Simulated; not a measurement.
Relaxation of C2H4F2S (9 atoms, charge 0, multiplicity 1), to a largest force component of 0.02 eV/Å in at most 40 steps.

Theory: RKS B3LYP/6-31G.

```xyz
9
Properties=species:S:1:pos:R:3
C -0.486 -0.823 -0.254
C 0.560 0.254 -0.159
F 1.425 -0.138 0.769
F 1.309 0.333 -1.338
S -0.080 1.874 0.258
H -1.064 -0.892 0.683
H -0.073 -1.747 -0.523
H -1.214 -0.508 -1.059
H -0.288 1.601 1.606
```

Where does it end, and by what steps?

It converged. Limits of this set-up: no polarisation functions. After 6 steps the energy has fallen by 0.417 eV; S5 moved furthest, 0.13 Å.

```json
{"step": "0", "energy less start (eV)": "0.0000", "largest force component (eV/Å)": "2.947", "accepted": "yes"}
{"step": "1", "energy less start (eV)": "-0.3455", "largest force component (eV/Å)": "1.243", "accepted": "yes"}
{"step": "2", "energy less start (eV)": "-0.4023", "largest force component (eV/Å)": "0.459", "accepted": "yes"}
{"step": "3", "energy less start (eV)": "-0.3956", "largest force component (eV/Å)": "0.398", "accepted": "no"}
{"step": "4", "energy less start (eV)": "-0.4148", "largest force component (eV/Å)": "0.094", "accepted": "yes"}
{"step": "5", "energy less start (eV)": "-0.4141", "largest force component (eV/Å)": "0.203", "accepted": "no"}
{"step": "6", "energy less start (eV)": "-0.4165", "largest force component (eV/Å)": "0.018", "accepted": "yes"}
```

```xyz
9
Properties=species:S:1:pos:R:3
C -0.516 -0.816 -0.271
C 0.567 0.220 -0.146
F 1.511 -0.204 0.813
F 1.245 0.349 -1.372
S -0.002 1.978 0.293
H -1.050 -0.929 0.674
H -0.059 -1.774 -0.537
H -1.223 -0.525 -1.049
H -0.385 1.655 1.578
```

The run took 8.8 s on 1 CPU thread of a shared host.
